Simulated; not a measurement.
A set of cells, compared by their lattice constants.

Cell A: Y7Al29N36 (P1), 72 atoms in the cell; this is a structure built by hand that this text hasn't matched to a measured one, k-point mesh 4×4×4 on the run's own vectors.
```xyz
72
Lattice="9.8783 -0.0208 0.0024 -5.0204 8.5360 -0.0032 -0.0273 0.0087 10.1848" Properties=species:S:1:pos:R:3 pbc="T T T"
Al     0.1417     1.8733    -0.0190
Al     1.7292     0.9143     2.5018
N      0.2082     2.0107     1.9864
N      1.8471     0.7898     4.3916
Y      0.0372     1.9072     5.0524
Al     1.5613     0.9670     7.6915
N     -0.0455     1.8759     7.2534
N      1.6554     0.9383     9.6142
Y     -1.6629     4.7904    10.1291
Al     0.0230     3.8651     2.5612
N     -1.7204     4.7017     2.1677
N     -0.0033     4.0665     4.4629
Al    -1.6657     4.7963     5.0604
Al     0.0454     3.7921     7.6476
N     -1.4644     4.8439     7.0442
N      0.1765     3.6784     9.5421
Al    -3.4065     7.6263    10.1381
Al    -1.8258     6.6018     2.5679
N     -3.3858     7.5672     1.8912
N     -1.9682     6.5265     4.4418
Al    -3.3887     7.5481     5.0778
Al    -1.6874     6.6636     7.6178
N     -3.3852     7.5922     7.0413
N     -1.7496     6.8822     9.5347
Al     3.2186     1.9042     0.0500
Al     4.8416     1.0673     2.6103
N      3.2613     1.9272     1.9646
N      4.8734     1.1833     4.5804
Al     3.2169     1.9673     5.0394
Y      4.7478     0.9055     7.5399
N      2.9349     2.0765     6.9346
N      4.6834     0.8576     9.7647
Al     1.6347     4.7157    10.1701
Al     3.2301     3.7904     2.5229
N      1.6114     4.7018     1.8965
N      3.2003     3.7836     4.4322
Al     1.6732     4.7582     5.1006
Al     3.1144     3.8658     7.6234
N      1.5707     4.7672     7.0365
N      3.2377     3.8014     9.5986
Al    -0.1101     7.5947     0.0949
Al     1.6970     6.4900     2.4967
N     -0.0664     7.5599     2.1249
N      1.8845     6.4701     4.3910
Y     -0.0207     7.4969     4.8333
Al     1.5556     6.5880     7.6657
N     -0.0432     7.3634     7.0471
N      1.5198     6.6270     9.6205
Y      6.5035     1.9175    10.1283
Y      8.2172     0.8408     2.4178
N      6.3784     2.0335     2.1582
N      8.0415     0.7803     4.6161
Al     6.5636     1.8544     5.1102
Al     8.2850     0.8519     7.7055
N      6.7286     1.7282     7.0809
N      8.4256     0.7988     9.6988
Al     4.8273     4.7831     0.0322
Al     6.4858     3.8262     2.7091
N      4.8915     4.7226     2.0174
N      6.5145     3.8045     4.7113
Al     4.7392     4.8089     5.0236
Y      6.4573     3.8915     7.3427
N      4.5395     4.9088     6.9005
N      6.3050     3.9685     9.5339
Al     3.2478     7.4574    10.1220
Al     4.8886     6.5740     2.5296
N      3.2672     7.2596     1.8140
N      4.8698     6.6759     4.4697
Al     3.2486     7.5007     5.1512
Al     4.8017     6.6492     7.6281
N      3.1968     7.5554     7.1052
N      4.8688     6.6132     9.5542
```

Cell B: Y7Al29N36 (P1), 72 atoms in the cell; this is a structure built by hand that this text hasn't matched to a measured one, k-point mesh 4×4×4 on the run's own vectors.
```
CELL_PARAMETERS angstrom
      9.87933    -0.02129     0.00325
     -5.02140     8.53704    -0.00266
     -0.02739     0.00799    10.18091
ATOMIC_POSITIONS crystal
  Al 0.12609 0.21974 0.02700
  Al 0.23035 0.10736 0.27442
  N  0.14147 0.23566 0.22396
  N  0.23532 0.09260 0.46003
  Y  0.11860 0.22320 0.52474
  Al 0.21767 0.11308 0.78398
  N  0.10886 0.21927 0.74095
  N  0.22587 0.10950 0.97279
  Y  0.11926 0.56043 0.02342
  Al 0.23336 0.45312 0.28031
  N  0.10642 0.55088 0.24177
  N  0.24311 0.47659 0.46709
  Al 0.11825 0.56168 0.52579
  Al 0.23236 0.44397 0.77976
  N  0.14190 0.56711 0.72068
  N  0.23928 0.43050 0.96582
  Al 0.11161 0.89269 0.02446
  Al 0.20906 0.77368 0.28108
  N  0.10838 0.88658 0.21478
  N  0.19060 0.76460 0.46513
  Al 0.10764 0.88401 0.52760
  Al 0.22791 0.78045 0.77699
  N  0.11108 0.88898 0.72046
  N  0.23510 0.80587 0.96526
  Al 0.43979 0.22417 0.03368
  Al 0.55492 0.12617 0.28496
  N  0.44586 0.22668 0.22169
  N  0.56553 0.13948 0.47851
  Al 0.44447 0.23103 0.52354
  Y  0.53692 0.10658 0.76894
  N  0.42290 0.24358 0.70972
  N  0.52799 0.10076 0.98748
  Al 0.44905 0.55250 0.02741
  Al 0.55388 0.44512 0.27650
  N  0.44407 0.55168 0.21508
  N  0.55093 0.44415 0.46402
  Al 0.45440 0.55800 0.52968
  Al 0.54787 0.45344 0.77736
  N  0.44499 0.55883 0.71981
  N  0.55688 0.44572 0.97129
  Al 0.44167 0.89077 0.03830
  Al 0.55948 0.76138 0.27402
  N  0.44449 0.88653 0.23760
  N  0.57773 0.75891 0.46006
  Y  0.44593 0.87880 0.50346
  Al 0.55212 0.77233 0.78158
  N  0.43613 0.86292 0.72088
  N  0.55123 0.77669 0.97352
  Y  0.77574 0.22548 0.02302
  Y  0.88351 0.10043 0.26584
  N  0.76819 0.23995 0.24052
  N  0.86261 0.09301 0.48178
  Al 0.77699 0.21856 0.53043
  Al 0.89231 0.10112 0.78518
  N  0.78666 0.20364 0.72401
  N  0.90378 0.09475 0.98095
  Al 0.77440 0.56221 0.03196
  Al 0.88608 0.45017 0.29469
  N  0.77775 0.55497 0.22691
  N  0.88815 0.44736 0.49134
  Al 0.76814 0.56473 0.52200
  Y  0.88810 0.45728 0.74962
  N  0.75433 0.57621 0.70633
  N  0.87769 0.46603 0.96483
  Al 0.77597 0.87444 0.02269
  Al 0.88801 0.77210 0.27721
  N  0.76439 0.85215 0.20701
  N  0.89257 0.78379 0.46772
  Al 0.77758 0.88007 0.53464
  Al 0.88478 0.78031 0.77782
  N  0.77600 0.88625 0.72656
  N  0.88986 0.77593 0.96696
```

Cell C: LaAl8N9 (Cm), 72 atoms in the cell; this is a structure built by hand that this text hasn't matched to a measured one, k-point mesh 4×4×4 on the run's own vectors.
```yaml
crystal:
  lattice:
    - [9.72564, -0.03481, -0.04244]
    - [-4.94581, 8.37426, 0.04244]
    - [-0.11851, 0.06792, 10.31495]
  atoms:
    - { symbol: Al, position: [0.11987, 0.21346, 0.98788] }
    - { symbol: Al, position: [0.21964, 0.11369, 0.24730] }
    - { symbol: N, position: [0.10708, 0.22625, 0.18573] }
    - { symbol: N, position: [0.21977, 0.11356, 0.43682] }
    - { symbol: Al, position: [0.11303, 0.22030, 0.50047] }
    - { symbol: Al, position: [0.22124, 0.11209, 0.74987] }
    - { symbol: N, position: [0.11219, 0.22114, 0.68343] }
    - { symbol: N, position: [0.22447, 0.10886, 0.93775] }
    - { symbol: La, position: [0.13423, 0.55690, 0.01853] }
    - { symbol: Al, position: [0.22376, 0.44069, 0.26369] }
    - { symbol: N, position: [0.10837, 0.55490, 0.24482] }
    - { symbol: N, position: [0.22879, 0.44246, 0.44656] }
    - { symbol: Al, position: [0.11594, 0.56089, 0.48393] }
    - { symbol: Al, position: [0.23630, 0.44580, 0.73540] }
    - { symbol: N, position: [0.15915, 0.58335, 0.67452] }
    - { symbol: N, position: [0.24430, 0.42255, 0.91836] }
    - { symbol: Al, position: [0.10838, 0.89423, 0.99817] }
    - { symbol: Al, position: [0.21735, 0.78736, 0.25791] }
    - { symbol: N, position: [0.10779, 0.89279, 0.18711] }
    - { symbol: N, position: [0.19687, 0.77929, 0.43693] }
    - { symbol: Al, position: [0.10565, 0.89234, 0.49978] }
    - { symbol: Al, position: [0.22469, 0.78669, 0.75372] }
    - { symbol: N, position: [0.10764, 0.89018, 0.68929] }
    - { symbol: N, position: [0.22252, 0.80333, 0.93556] }
    - { symbol: Al, position: [0.43910, 0.22495, 0.99817] }
    - { symbol: Al, position: [0.54598, 0.11598, 0.25791] }
    - { symbol: N, position: [0.44054, 0.22554, 0.18711] }
    - { symbol: N, position: [0.55404, 0.13646, 0.43693] }
    - { symbol: Al, position: [0.44099, 0.22768, 0.49978] }
    - { symbol: Al, position: [0.54664, 0.10864, 0.75372] }
    - { symbol: N, position: [0.44315, 0.22569, 0.68929] }
    - { symbol: N, position: [0.53000, 0.11082, 0.93556] }
    - { symbol: Al, position: [0.45008, 0.54786, 0.99608] }
    - { symbol: Al, position: [0.55026, 0.44476, 0.25011] }
    - { symbol: N, position: [0.43548, 0.55070, 0.18352] }
    - { symbol: N, position: [0.55142, 0.44105, 0.43591] }
    - { symbol: Al, position: [0.45327, 0.55116, 0.49696] }
    - { symbol: Al, position: [0.55203, 0.44942, 0.74912] }
    - { symbol: N, position: [0.45270, 0.56285, 0.68470] }
    - { symbol: N, position: [0.56007, 0.44667, 0.93967] }
    - { symbol: Al, position: [0.43892, 0.89441, 0.98368] }
    - { symbol: Al, position: [0.55805, 0.77529, 0.23717] }
    - { symbol: N, position: [0.44224, 0.89110, 0.19095] }
    - { symbol: N, position: [0.57799, 0.75534, 0.41829] }
    - { symbol: La, position: [0.45431, 0.87902, 0.51185] }
    - { symbol: Al, position: [0.55855, 0.77479, 0.76184] }
    - { symbol: N, position: [0.44635, 0.88699, 0.73690] }
    - { symbol: N, position: [0.55734, 0.77599, 0.94914] }
    - { symbol: La, position: [0.77643, 0.19910, 0.01853] }
    - { symbol: Al, position: [0.89264, 0.10957, 0.26369] }
    - { symbol: N, position: [0.77843, 0.22497, 0.24482] }
    - { symbol: N, position: [0.89087, 0.10454, 0.44656] }
    - { symbol: Al, position: [0.77244, 0.21739, 0.48393] }
    - { symbol: Al, position: [0.88753, 0.09703, 0.73540] }
    - { symbol: N, position: [0.74999, 0.17419, 0.67452] }
    - { symbol: N, position: [0.91078, 0.08903, 0.91836] }
    - { symbol: Al, position: [0.77414, 0.55919, 0.00900] }
    - { symbol: Al, position: [0.88321, 0.45012, 0.27492] }
    - { symbol: N, position: [0.77391, 0.55942, 0.19994] }
    - { symbol: N, position: [0.88408, 0.44925, 0.46410] }
    - { symbol: Al, position: [0.76981, 0.56352, 0.49585] }
    - { symbol: La, position: [0.88978, 0.44355, 0.73214] }
    - { symbol: N, position: [0.75786, 0.57547, 0.67809] }
    - { symbol: N, position: [0.87735, 0.45598, 0.96020] }
    - { symbol: Al, position: [0.78548, 0.88326, 0.99608] }
    - { symbol: Al, position: [0.88857, 0.78307, 0.25011] }
    - { symbol: N, position: [0.78263, 0.89785, 0.18352] }
    - { symbol: N, position: [0.89228, 0.78191, 0.43591] }
    - { symbol: Al, position: [0.78217, 0.88006, 0.49696] }
    - { symbol: Al, position: [0.88391, 0.78131, 0.74912] }
    - { symbol: N, position: [0.77048, 0.88064, 0.68470] }
    - { symbol: N, position: [0.88666, 0.77326, 0.93967] }
```

Plane-wave PAW calculations with the program, its default PAW set. Each column's cells are at rest at that level. No structure search was made; lower ones may exist. Larger cells are relaxed from a start prepared with the learned potential CHGNet, on a coarser mesh till forces fall under 0.03 eV/Å, which some starts already meet. The meshes named are those of the closing points. Distinct lengths of the conventional cell; for sheets those of the run's cell.

Values (Å):

```csv
cell,PBE
A,"9.803, 9.878, 10.185"
B,"9.804, 9.879, 10.181"
C,"16.911, 9.612, 10.316"
```

A and B are the same structure, shifted along the third axis and relaxed from two starts, so the small differences between their lengths are relaxation noise. Their lengths are those of the reduced cell. C's first length is much longer because its conventional cell is centred and holds twice the atoms of the cell listed.
